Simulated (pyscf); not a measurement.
Elementary routes open to •HC=CH₂ (SMILES [CH]=C) + H₂O (SMILES O) in the gas phase (doublet surface):
A. H₂C=CH–OH (SMILES C=CO) + H• (SMILES [H]) (H–O broken; C–O formed)
B. H₃C–CH•–OH (SMILES C[CH]O) (H–O broken; C–O, C–H formed)

Structures and frequencies: ωB97X-D3(BJ)/def2-SVP in PySCF.

Rank the routes by free-energy barrier at 1200 K, lowest first, for ωB97M-D3(BJ)/def2-TZVP energies (ideal gas, 1 atm, RRHO with modes under 100 cm⁻¹ raised to 100, one conformer, R ln 2 for chiral ones without a mode under 150 cm⁻¹).

A (335.5 kJ/mol), B (349.7 kJ/mol)

Route A is the fastest of these, ahead of the next by 14.2 kJ/mol. The most stable products are those of B (ΔG = +43.7 kJ/mol), whose barrier is 14.2 kJ/mol higher: the kinetic and the thermodynamic product differ. At 298 K A is still the fastest. Only these routes are compared; each barrier is that of the saddle found, and lower ones may exist.
